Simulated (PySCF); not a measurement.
Proton affinity (−ΔH): calculation against experiment

These are calculated values, ωB97X-D3(BJ)/def2-TZVP in PySCF (grid level 2) at geometries from PBE0-D3(BJ)/def2-SVP. Zero-point and thermal terms (298.15 K, 1 bar) come from unscaled PBE0-D3(BJ)/def2-SVP harmonic frequencies, with soft modes damped to free rotors in the entropy.

```jsonl
{"molecule": "hydrogen peroxide, OO (H2O2)", "computed / kJ/mol": "675", "measured / kJ/mol": "674", "difference": "1"}
{"molecule": "methanol, CO (CH4O)", "computed / kJ/mol": "762", "measured / kJ/mol": "754", "difference": "7"}
{"molecule": "CS(=O)(=O)O (CH4O3S)", "computed / kJ/mol": "764", "measured / kJ/mol": "761", "difference": "2"}
{"molecule": "methyl vinyl ketone, C=CC(C)=O (C4H6O)", "computed / kJ/mol": "847", "measured / kJ/mol": "835", "difference": "12"}
{"molecule": "propionamide, CCC(N)=O (C3H7NO)", "computed / kJ/mol": "889", "measured / kJ/mol": "876", "difference": "12"}
{"molecule": "CPC (C2H7P)", "computed / kJ/mol": "931", "measured / kJ/mol": "912", "difference": "19"}
{"molecule": "triethylphosphine, CCP(CC)CC (C6H15P)", "computed / kJ/mol": "1001", "measured / kJ/mol": "984", "difference": "17"}
```

Measured values: NIST Chemistry WebBook, evaluated or the median of agreeing entries. Evaluated proton affinities, basicities and acidities carry uncertainties of about 8 kJ/mol, some more. Mean signed difference 10.2 kJ/mol, mean absolute 10.2 kJ/mol, over these rows.

Question: What do calculation and experiment give for 1,3,5-triazine, `c1ncncn1` (C3H3N3)?

Answer: Computed 854 kJ/mol, measured 849 kJ/mol.

Differences come from unrounded values, so a last digit can differ from that of the printed terms.

Run times: 8 timed runs behind this (inputs of 4 to 22 atoms) took 21 s to 56 min of wall time each (median 7.7 min), on one thread of various Arm Neoverse and Intel Xeon processors. The hosts were shared with other jobs.
